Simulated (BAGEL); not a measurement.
**B3LYP/def2-SVPD (density fitting with cc-pvqz-jkfit) run of NSF3 (thiazyl trifluoride)**

What is the energy change on altering one bond length of NSF3 (thiazyl trifluoride) at B3LYP/def2-SVPD (density fitting with cc-pvqz-jkfit)? 

The results are computed with BAGEL 1.2.2.

8 further runs of the same task are left out: 7 that didn't finish, 1 set aside as unsound or not needed.

## Step 1: The structure to begin with

The species is NSF3 (5 atoms), meant as a singlet with charge 0. SMILES: `N#S(F)(F)F`. Geometry: relaxed at PBE0-D4/def2-TZVP.

Bond lengths: N1–S2 1.409 Å, S2–F3 1.555 Å, S2–F4 1.555 Å, S2–F5 1.555 Å. Angles: N1–S2–F3 122.6°, N1–S2–F4 122.6°, N1–S2–F5 122.6°, F3–S2–F4 93.7°, F3–S2–F5 93.7°, F4–S2–F5 93.7°.

## Step 2: The energy at B3LYP/def2-SVPD (density fitting with cc-pvqz-jkfit)

File calc.json:

```json
{ "bagel": [

{
  "title": "molecule",
  "basis": "def2-svpd.json",
  "df_basis": "cc-pvqz-jkfit",
  "angstrom": true,
  "geometry": [
    { "atom": "N", "xyz": [      -0.349630,      -0.004150,       1.591380 ] },
    { "atom": "S", "xyz": [      -0.047340,      -0.000560,       0.215490 ] },
    { "atom": "F", "xyz": [       1.023370,      -0.939300,      -0.408980 ] },
    { "atom": "F", "xyz": [      -1.108620,      -0.317610,      -0.875740 ] },
    { "atom": "F", "xyz": [       0.482210,       1.261610,      -0.522150 ] }
  ]
},

{ "title": "ks", "xc_func": "b3lyp" },

{ "title": "print", "file": "orbitals.molden", "orbitals": true }

]}
```

The basis set def2-SVPD is read from a file made from the Basis Set Exchange's data (not shown).

On the command line:

```
BAGEL_NUM_THREADS=1 BAGEL calc.json > calc.out
```

The log of the run:

```text
* using 1 threads per process

  ===============================================================
  ===============================================================

  *** Geometry ***

  { "atom" : "N", "xyz" : [     -0.660705,     -0.007842,      3.007272 ] },
  { "atom" : "S", "xyz" : [     -0.089460,     -0.001058,      0.407217 ] },
  { "atom" : "F", "xyz" : [      1.933889,     -1.775020,     -0.772860 ] },
  { "atom" : "F", "xyz" : [     -2.094988,     -0.600196,     -1.654909 ] },
  { "atom" : "F", "xyz" : [      0.911245,      2.384097,     -0.986720 ] },

  Number of auxiliary basis functions:      572

  Since a DF basis is specified, we compute 2- and 3-index integrals:
    o Being stored without compression. Storage requirement is 0.062 GB

  Number of basis functions:      116
  Number of electrons      :       50

    * METHOD: MOLECULE                             0.30

  *** Kohn-Sham DFT ***

    * Removing 8943 points whose weight is below 1.00e-10
    * Grid points: 65587

  === Nuclear Repulsion ===
   284.2267288994

       - DIIS with orbital gradients will be used.

  === KS iteration (b3lyp / def2-svpd.json) ===
      0       -709.10004075          0.13216114           0.40
      1       -673.10609337          0.16363449           0.40
      2       -718.72497355          0.13342332           0.38
      3       -748.61347845          0.05683926           0.35
      4       -750.93992989          0.03986503           0.37
      5       -751.82821869          0.01399723           0.40
      6       -751.87599746          0.01036654           0.40
      7       -751.92182376          0.00664860           0.40
      8       -751.94653373          0.00227961           0.38
      9       -751.95020095          0.00022278           0.36
     10       -751.95018884          0.00026044           0.36
     11       -751.95023204          0.00002033           0.36
     12       -751.95023233          0.00000343           0.36
     13       -751.95023234          0.00000203           0.40
     14       -751.95023234          0.00000030           0.40
     15       -751.95023234          0.00000011           0.38
     16       -751.95023234          0.00000006           0.35
     17       -751.95023234          0.00000002           0.38
     18       -751.95023234          0.00000001           0.40
    * SCF iteration converged.

    * Permanent dipole moment:
           (   -0.159471,    -0.001902,     0.725776) a.u.

    * METHOD: KS                                   7.51

    * METHOD: PRINT                                0.02

  ===============================================================
```

It took 8.1 s on 1 thread of Arm Neoverse V2, shared host; peak memory 0.39 GiB.

## Step 3: The distorted shape at the same level

File job.json:

```json
{ "bagel": [

{
  "title": "molecule",
  "basis": "def2-svpd.json",
  "df_basis": "cc-pvqz-jkfit",
  "angstrom": true,
  "geometry": [
    { "atom": "N", "xyz": [      -0.985088,      -1.518749,       2.476545 ] },
    { "atom": "S", "xyz": [      -0.682798,      -1.515159,       1.100655 ] },
    { "atom": "F", "xyz": [       0.387912,      -2.453899,       0.476185 ] },
    { "atom": "F", "xyz": [      -1.744078,      -1.832209,       0.009425 ] },
    { "atom": "F", "xyz": [       0.482210,       1.261610,      -0.522150 ] }
  ]
},

{
  "title": "ks",
  "xc_func": "b3lyp"
},

{
  "title": "print",
  "file": "orbitals.molden",
  "orbitals": true
}

]}
```

The basis set def2-SVPD is read from a file made from the Basis Set Exchange's data (not shown).

On the command line:

```
BAGEL_NUM_THREADS=1 BAGEL job.json > job.out
```

The log of the run:

```text
* using 1 threads per process

  ===============================================================
  ===============================================================

  *** Geometry ***

  { "atom" : "N", "xyz" : [     -1.861547,     -2.870020,      4.679992 ] },
  { "atom" : "S", "xyz" : [     -1.290301,     -2.863236,      2.079937 ] },
  { "atom" : "F", "xyz" : [      0.733047,     -4.637197,      0.899859 ] },
  { "atom" : "F", "xyz" : [     -3.295830,     -3.462373,      0.017811 ] },
  { "atom" : "F", "xyz" : [      0.911245,      2.384097,     -0.986720 ] },

  Number of auxiliary basis functions:      572

  Since a DF basis is specified, we compute 2- and 3-index integrals:
    o Being stored without compression. Storage requirement is 0.062 GB

  Number of basis functions:      116
  Number of electrons      :       50

    * METHOD: MOLECULE                             0.32

  *** Kohn-Sham DFT ***

    * Removing 7294 points whose weight is below 1.00e-10
    * Grid points: 67236

  === Nuclear Repulsion ===
   236.8458270140

       - DIIS with orbital gradients will be used.

  === KS iteration (b3lyp / def2-svpd.json) ===
      0       -684.79388964          0.10692310           0.43
      1       -393.02546053          0.22377640           0.41
      2       -605.69910914          0.12280264           0.39
      3       -692.06572250          0.14568692           0.39
      4       -737.94955352          0.10836902           0.39
      5       -748.40264252          0.05572985           0.38
      6       -750.52021884          0.04241454           0.38
      7       -749.40812875          0.05161287           0.40
      8       -736.38994610          0.06539401           0.38
      9       -750.59460788          0.03260360           0.37
     10       -751.13307875          0.02369913           0.35
     11       -751.52205424          0.01383534           0.39
     12       -750.79715094          0.02231320           0.39
     13       -751.50574199          0.01550328           0.39
     14       -751.70746025          0.00764390           0.39
     15       -751.77573528          0.00417297           0.38
     16       -751.75814379          0.00608474           0.36
     17       -751.78026332          0.00429698           0.35
     18       -751.74031226          0.00701682           0.36
     19       -751.79354393          0.00234383           0.38
     20       -751.78319933          0.00371827           0.39
     21       -751.78284938          0.00380344           0.39
     22       -751.78714774          0.00326338           0.37
     23       -751.78869629          0.00307742           0.35
     24       -751.79417050          0.00191639           0.40
     25       -751.79711638          0.00087064           0.41
     26       -751.79731413          0.00074577           0.41
     27       -751.79780566          0.00026196           0.40
     28       -751.79785133          0.00015529           0.39
     29       -751.79787676          0.00003852           0.36
     30       -751.79787761          0.00001620           0.37
     31       -751.79787816          0.00000842           0.37
     32       -751.79787829          0.00000645           0.36
     33       -751.79787859          0.00000278           0.40
     34       -751.79787866          0.00000442           0.40
     35       -751.79787859          0.00000566           0.38
     36       -751.79787868          0.00000092           0.34
     37       -751.79787868          0.00000093           0.37
     38       -751.79787868          0.00000049           0.39
     39       -751.79787868          0.00000021           0.39
     40       -751.79787868          0.00000011           0.39
     41       -751.79787868          0.00000027           0.39
     42       -751.79787868          0.00000004           0.36
     43       -751.79787868          0.00000004           0.37
     44       -751.79787868          0.00000002           0.36
     45       -751.79787868          0.00000001           0.36
     46       -751.79787868          0.00000001           0.39
    * SCF iteration converged.

    * Permanent dipole moment:
           (    0.723102,     1.974804,    -0.672584) a.u.

    * METHOD: KS                                  18.22

    * METHOD: PRINT                                0.02

  ===============================================================
```

Run time: 19 s. Hardware: 1 thread of Arm Neoverse V2, shared host; peak memory 0.4 GiB.

## Step 4: Results

At B3LYP/def2-SVPD (density fitting with cc-pvqz-jkfit):

| quantity | value |
| --- | --- |
| first shape: total energy | -751.95023 Eh |
| first shape: dipole moment | 1.89 D |
| first shape: HOMO energy | -9.61 eV |
| first shape: LUMO energy | -1.88 eV |
| first shape: HOMO–LUMO gap | 7.73 eV |
| distorted shape: total energy | -751.79788 Eh |
| distorted shape: dipole moment | 5.61 D |
| distorted shape: HOMO energy | -9.12 eV |
| distorted shape: LUMO energy | -7.75 eV |
| distorted shape: HOMO–LUMO gap | 1.37 eV |
| energy change with the S2–F5 bond stretched from 1.555 to 3.421 Å | 4.146 eV |

What this shows: One bond (distorted shape) is far stretched, which a spin-restricted single reference describes badly; a broken-symmetry solution may lie lower. With the S2–F5 bond stretched from 1.555 to 3.421 Å the energy rises by 4.15 eV (96 kcal/mol). The first shape isn't relaxed at this level, so the change isn't measured from a minimum. A restricted reference can't describe the breaking bond well at this length.
